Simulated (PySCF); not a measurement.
System: HF₂, doublet: collinear F-H-F surface. Scanned: F-H distance and H-F distance.

Cartesian coordinates as functions of the variables (Å; names that start with a are angles):
```
F  0  0  -r1
H  0  0  0
F  0  0  r2
```

Computed with UHF/aug-cc-pVDZ (PySCF).

Energy in kJ/mol above the lowest grid point; x is the F-H distance (Å), y the H-F distance (Å).

```
y \ x   0.78   0.85   0.92   0.99   1.08   1.17   1.27   1.38   1.52   1.70   1.93   2.25   2.67
-----  -----  -----  -----  -----  -----  -----  -----  -----  -----  -----  -----  -----  -----
2.67    67.1    9.6    1.0   21.6   71.8  135.1  585.4  538.8  346.5  457.9  431.1  414.1  404.2
2.25    66.5    8.8    0.0   20.3   70.2  133.2  572.0  529.3  349.0  453.2  427.6  411.3  402.2
1.93    69.4   11.2    1.8   21.5   70.5  132.7  539.4  506.1  347.4  440.5  417.6  402.9  395.4
1.70    79.4   19.9    9.0   27.3   74.5  135.0  475.9  461.0  340.7  414.6  396.3  384.5  379.7
1.52   100.9   38.4   24.6   40.1   84.0  141.5  381.3  381.3  324.5  366.2  355.8  348.7  346.5
1.38   135.1   67.9   49.6   60.8   99.7  152.7  297.1  292.0  289.4  289.0  289.1  288.8  289.7
1.27   180.9  107.2   82.9   88.6  121.1  168.5  228.6  218.4  211.6  208.1  207.6  209.0  211.1
1.17   245.6  162.2  129.4  127.5  151.4  191.4  168.5  152.7  141.5  135.0  132.7  133.2  135.1
1.08   319.2  234.9  191.0  179.1  192.2  151.4  121.1   99.7   84.0   74.5   70.5   70.2   71.8
0.99   418.2  315.6  260.6  227.6  179.1  127.5   88.6   60.8   40.1   27.3   21.5   20.3   21.6
0.92   523.2  398.7  319.6  260.6  191.0  129.4   82.9   49.6   24.6    9.0    1.8    0.0    1.0
0.85   663.2  507.8  398.7  315.6  235.4  162.2  107.2   67.9   38.4   19.9   11.2    8.8    9.6
0.78   856.3  663.2  523.2  418.2  332.2  245.6  180.9  135.1  100.9   79.4   69.4   66.5   67.1
```

Points that lie below all their neighbours on the grid: x = 2.25, y = 0.92 (0.0 kJ/mol); x = 0.92, y = 2.25 (0.0 kJ/mol); x = 1.52, y = 2.67 on the edge of the grid (346.5 kJ/mol). The lowest path on the grid from the first to the second passes x = 1.08, y = 1.17 at 151.4 kJ/mol.
